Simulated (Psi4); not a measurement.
**BNH6 (B(NH3)H3): SCS-DLPNO-MP2/cc-pCVDZ (density fitting, density fitting for correlation, pno convergence normal)**

What is the energy difference between two shapes of BNH6 (B(NH3)H3) at SCS-DLPNO-MP2/cc-pCVDZ (density fitting, density fitting for correlation, pno convergence normal)? The job is set up through a Python script.

The results are computed with Psi4 1.11.

2 further runs of the same task are left out: 2 set aside as unsound or not needed.

## 1. The structure to begin with

BNH6 has 8 atoms, charge 0, and is taken as a singlet. As SMILES, `[H]B([H])([H])<-N`. The coordinates come from a GFN2-xTB relaxation.

Bond lengths: B1–N2 1.659 Å, N2–H3 1.013 Å, N2–H4 1.013 Å, N2–H5 1.013 Å, B1–H6 1.191 Å, B1–H7 1.191 Å, B1–H8 1.190 Å. Some angles: B1–N2–H3 108.6°, B1–N2–H4 108.6°, B1–N2–H5 108.6°, N2–B1–H6 105.5°, N2–B1–H7 105.6°, N2–B1–H8 105.6°, H3–N2–H4 110.3°, H3–N2–H5 110.4°, H4–N2–H5 110.3°, H6–B1–H7 113.1°.

## 2. A single-point energy at SCS-DLPNO-MP2/cc-pCVDZ (density fitting, density fitting for correlation, pno convergence normal)

Contents of run.py:

```python
import psi4

psi4.set_memory(1600000000)
psi4.set_num_threads(1)
psi4.core.set_output_file('run.log', False)

molecule = psi4.geometry("""
B     -0.00415740     0.00561249    -1.56977659
N      0.00402512    -0.00574477     1.56461764
H     -1.80669156     0.06508217     2.17981798
H      0.97477743     1.52531134     2.17832510
H      0.84960197    -1.61410957     2.16589070
H      2.16061836    -0.06064131    -2.17855187
H     -1.02991964     1.91837437    -2.16347185
H     -1.14823539    -1.83388472    -2.17683221
units au
symmetry c1
""")

options = {'basis': 'cc-pCVDZ', 'reference': 'rhf', 'scf_type': 'df', 'pno_convergence': 'normal'}
psi4.set_options(options)

e, wfn = psi4.energy('scs-dlpno-mp2', molecule=molecule, return_wfn=True)
print(f'scs-dlpno-mp2 energy: {e:.10f} Eh')
```

Started as:

```console
$ python run.py
```

run.log:

```text
=> Loading Basis Set <=

    Name: CC-PCVDZ
    Role: ORBITAL
    Keyword: BASIS

         ---------------------------------------------------------
                                   SCF
                              RHF Reference
                        1 Threads,   1525 MiB Core
         ---------------------------------------------------------

  ==> Geometry <==

    Molecular point group: c1
    Full point group: C1

    Geometry (in Bohr), charge = 0, multiplicity = 1:

       Center              X                  Y                   Z               Mass
    ------------   -----------------  -----------------  -----------------  -----------------
         B           -0.004503393304     0.006208816720    -1.718927431569    11.009305360000
         N            0.003679126696    -0.005148443280     1.415466798431    14.003074004430
         H           -1.807037553304     0.065678496720     2.030667138431     1.007825032230
         H            0.974431436696     1.525907666720     2.029174258431     1.007825032230
         H            0.849255976696    -1.613513243280     2.016739858431     1.007825032230
         H            2.160272366696    -0.060044983280    -2.327702711569     1.007825032230
         H           -1.030265633304     1.918970696720    -2.312622691569     1.007825032230
         H           -1.148581383304    -1.833288393280    -2.325983051569     1.007825032230

  Running in c1 symmetry.

  Rotational constants: A =      2.49233  B =      0.59387  C =      0.59383 [cm^-1]
  Rotational constants: A =  74718.30483  B =  17803.76324  C =  17802.69848 [MHz]
  Nuclear repulsion =   40.786411410089698

  Charge       = 0
  Multiplicity = 1
  Electrons    = 18
  Nalpha       = 9
  Nbeta        = 9

  ==> Algorithm <==

  SCF Algorithm Type is DF.
  DIIS enabled.
  MOM disabled.
  Fractional occupation disabled.
  Guess Type is SAD.
  Energy threshold   = 1.00e-08
  Density threshold  = 1.00e-08
  Integral threshold = 1.00e-12

  ==> Primary Basis <==

  Basis Set: CC-PCVDZ
    Blend: CC-PCVDZ
    Number of shells: 34
    Number of basis functions: 66
    Number of Cartesian functions: 68
    Spherical Harmonics?: true
    Max angular momentum: 2

   => Loading Basis Set <=

    Name: (CC-PCVDZ AUX)
    Role: JKFIT
    Keyword: DF_BASIS_SCF

  ==> Integral Setup <==

  DFHelper Memory: AOs need 0.010 GiB; user supplied 1.118 GiB.
  SCF_SUBTYPE=INCORE selected. In-core MEM_DF algorithm will be used.
  Using in-core AOs.

  ==> MemDFJK: Density-Fitted J/K Matrices <==

    J tasked:                   Yes
    K tasked:                   Yes
    wK tasked:                   No
    Memory [MiB]:              1144
    Algorithm:                 Core
    Schwarz Cutoff:           1E-12
    Mask sparsity (%):       0.5510
    Fitting Condition:        1E-10

   => Auxiliary Basis Set <=

  Basis Set: (CC-PCVDZ AUX)
    Blend: DEF2-UNIVERSAL-JKFIT
    Number of shells: 86
    Number of basis functions: 260
    Number of Cartesian functions: 302
    Spherical Harmonics?: true
    Max angular momentum: 4

  Minimum eigenvalue in the overlap matrix is 7.6383341778E-03.
  Reciprocal condition number of the overlap matrix is 1.3708829634E-03.
    Using symmetric orthogonalization.

  ==> Pre-Iterations <==

  SCF Guess: Superposition of Atomic Densities via on-the-fly atomic UHF (no occupation information).

   -------------------------
    Irrep   Nso     Nmo
   -------------------------
     A         66      66
   -------------------------
    Total      66      66
   -------------------------

  ==> Iterations <==

                           Total Energy        Delta E     RMS |[F,P]|

   @DF-RHF iter SAD:   -82.01282368770894   -8.20128e+01   0.00000e+00
   @DF-RHF iter   1:   -82.54192184309673   -5.29098e-01   5.25414e-03 ADIIS/DIIS
   @DF-RHF iter   2:   -82.61465566456354   -7.27338e-02   1.86267e-03 ADIIS/DIIS
   @DF-RHF iter   3:   -82.62241673219987   -7.76107e-03   5.12987e-04 ADIIS/DIIS
   @DF-RHF iter   4:   -82.62334403493178   -9.27303e-04   1.60771e-04 ADIIS/DIIS
   @DF-RHF iter   5:   -82.62341585082754   -7.18159e-05   2.89621e-05 DIIS
   @DF-RHF iter   6:   -82.62342063042772   -4.77960e-06   5.86539e-06 DIIS
   @DF-RHF iter   7:   -82.62342081361538   -1.83188e-07   1.11859e-06 DIIS
   @DF-RHF iter   8:   -82.62342081986830   -6.25292e-09   1.84678e-07 DIIS
   @DF-RHF iter   9:   -82.62342082004452   -1.76215e-10   2.42541e-08 DIIS
   @DF-RHF iter  10:   -82.62342082004749   -2.97007e-12   4.37538e-09 DIIS
  Energy and wave function converged.

  ==> Post-Iterations <==

    Orbital Energies [Eh]
    ---------------------

    Doubly Occupied:

       1A    -15.645522     2A     -7.526016     3A     -1.245863
       4A     -0.728995     5A     -0.728846     6A     -0.705828
       7A     -0.507711     8A     -0.412440     9A     -0.412378

    Virtual:

      10A      0.138064    11A      0.217350    12A      0.217365
      13A      0.288118    14A      0.312978    15A      0.312996
      16A      0.316097    17A      0.469098    18A      0.469145
      19A      0.563320    20A      0.667195    21A      0.667370
      22A      0.702992    23A      0.829072    24A      0.845262
      25A      0.845372    26A      0.947525    27A      0.947596
      28A      0.959519    29A      1.010838    30A      1.010958
      31A      1.034155    32A      1.415591    33A      1.415612
      34A      1.501816    35A      1.573437    36A      1.573580
      37A      1.658082    38A      1.665740    39A      1.669318
      40A      1.965272    41A      1.965370    42A      1.995467
      43A      2.071643    44A      2.071909    45A      2.182474
      46A      2.191399    47A      2.191631    48A      2.462248
      49A      2.463560    50A      2.463751    51A      2.618506
      52A      2.618755    53A      2.659646    54A      2.776011
      55A      2.776219    56A      2.967348    57A      3.243218
      58A      3.243609    59A     13.928961    60A     16.422085
      61A     16.539225    62A     16.539541    63A     26.723927
      64A     30.834990    65A     31.337583    66A     31.338213

    Final Occupation by Irrep:
              A
    DOCC [     9 ]
    NA   [     9 ]
    NB   [     9 ]

  @DF-RHF Final Energy:   -82.62342082004749

   => Energetics <=

    Nuclear Repulsion Energy =             40.7864114100896984
    One-Electron Energy =                -190.9924688077099972
    Two-Electron Energy =                  67.5826365775728135
    Total Energy =                        -82.6234208200474853

Computation Completed

Properties will be evaluated at   0.000000,   0.000000,   0.000000 [a0]

Properties computed using the SCF density matrix

 Multipole Moments:

 ------------------------------------------------------------------------------------
     Multipole            Electronic (a.u.)      Nuclear  (a.u.)        Total (a.u.)
 ------------------------------------------------------------------------------------

 L = 1.  Multiply by 2.5417464519 to convert [e a0] to [Debye]
 Dipole X            :          0.0045575            0.0013121            0.0058697
 Dipole Y            :         -0.0067460           -0.0012848           -0.0080307
 Dipole Z            :          1.7284417            0.4239032            2.1523449
 Magnitude           :                                                    2.1523679

 ------------------------------------------------------------------------------------

	total time  =          1 seconds =       0.02 minutes

  //>>>>>>>>>>>>>>>>>>>>>>>>>>>>>>>>>>>//
  //             DLPNO-MP2             //
  //<<<<<<<<<<<<<<<<<<<<<<<<<<<<<<<<<<<//

   => Loading Basis Set <=

    Name: (CC-PCVDZ AUX)
    Role: RIFIT
    Keyword: DF_BASIS_MP2

   --------------------------------------------
                     DLPNO-MP2
   --------------------------------------------

  DLPNO convergence set to NORMAL.

  Detailed DLPNO thresholds and cutoffs:
    T_CUT_DO     = 1.000e-02
    T_CUT_PNO    = 1.000e-08
    T_CUT_DO_IJ  = 1.000e-05
    T_CUT_PRE    = 1.000e-06
    T_CUT_DO_PRE = 3.000e-02
    T_CUT_MKN    = 1.000e-03
    T_CUT_CLMO   = 1.000e-04
    T_CUT_CPAO   = 1.000e-04
    S_CUT        = 1.000e-08
    F_CUT        = 1.000e-05

  ==> Boys Localizer <==

    Convergence =   1.000E-12
    Maxiter     =        1000

    Iteration                   Metric       Residual
    @Boys    0   2.2523013150929327E+01              -
    @Boys    1   3.9703121315876970E+01   7.627802E-01
    @Boys    2   4.1276147046046916E+01   3.961970E-02
    @Boys    3   4.1292149919648182E+01   3.877027E-04
    @Boys    4   4.1292508831380758E+01   8.692009E-06
    @Boys    5   4.1292527746567274E+01   4.580779E-07
    @Boys    6   4.1292528231242500E+01   1.173760E-08
    @Boys    7   4.1292528253367635E+01   5.358145E-10
    @Boys    8   4.1292528254329440E+01   2.329247E-11
    @Boys    9   4.1292528254339061E+01   2.329901E-13

    Boys Localizer converged.

  ==> Forming Local MO Domains <==

    Auxiliary BFs per Local MO:
      Average =  456 AUX BFs (5 atoms)
      Min     =  141 AUX BFs (1 atoms)
      Max     =  618 AUX BFs (8 atoms)

    Projected AOs per Local MO:
      Average =   66 PAOs (8 atoms)
      Min     =   66 PAOs (8 atoms)
      Max     =   66 PAOs (8 atoms)

    Local MOs per Local MO:
      Average =    9 LMOs
      Min     =    9 LMOs
      Max     =    9 LMOs

    Screened 0 of 81 LMO pairs (0.00 %)
             0 pairs met overlap criteria
             9 pairs met energy criteria

    Screened LMO pair energy =  0.000000000000

  ==> Merging LMO Domains into LMO Pair Domains <==

    Auxiliary BFs per Local MO pair:
      Average =  554 AUX BFs (6 atoms)
      Min     =  141 AUX BFs (1 atoms)
      Max     =  618 AUX BFs (8 atoms)

    Local MOs per Local MO pair:
      Average =    9 LMOs
      Min     =    9 LMOs
      Max     =    9 LMOs

    Projected AOs per Local MO pair:
      Average =   66 PAOs (8 atoms)
      Min     =   66 PAOs (8 atoms)
      Max     =   66 PAOs (8 atoms)

    Coefficient sparsity in AO -> LMO transform:   0.00 %
    Coefficient sparsity in AO -> PAO transform:   0.00 %
    Coefficient sparsity in combined transforms:   0.00 %

    Storing transformed LMO/PAO integrals in sparse format.
    Required memory: 0.003 GiB (0.00 % reduction from dense format)

  ==> Transforming 3-Index Integrals to LMO/PAO basis <==

  ==> Forming Pair Natural Orbitals <==

    Natural Orbitals per Local MO pair:
      Avg:  33 NOs
      Min:  13 NOs
      Max:  48 NOs

    PNO truncation energy = -0.000016285025

  ==> Local MP2 <==

    E_CONVERGENCE = 1.00e-06
    R_CONVERGENCE = 1.00e-06

                     Corr. Energy    Delta E     Max R
  @LMP2 iter   0:  -0.366620477873 -3.666e-01  1.642e-03
  @LMP2 iter   1:  -0.370334437230 -3.714e-03  3.255e-04
  @LMP2 iter   2:  -0.370522113785 -1.877e-04  7.992e-05
  @LMP2 iter   3:  -0.370530666494 -8.553e-06  9.541e-06
  @LMP2 iter   4:  -0.370530877177 -2.107e-07  1.524e-06
  @LMP2 iter   5:  -0.370530881542 -4.364e-09  2.367e-07

  Total DLPNO-MP2 Correlation Energy:  -0.370547166567
    MP2 Correlation Energy:            -0.370530881542
    LMO Truncation Correction:          0.000000000000
    PNO Truncation Correction:         -0.000016285025

	total time  =          0 seconds =       0.00 minutes
```

The script printed:

```text
scs-dlpno-mp2 energy: -83.0107263401 Eh
```

It took 1.9 s on 1 thread of Intel Xeon 6975P-C (Granite Rapids), shared host; peak memory 0.22 GiB.

(Continued in part 2 of 2.)
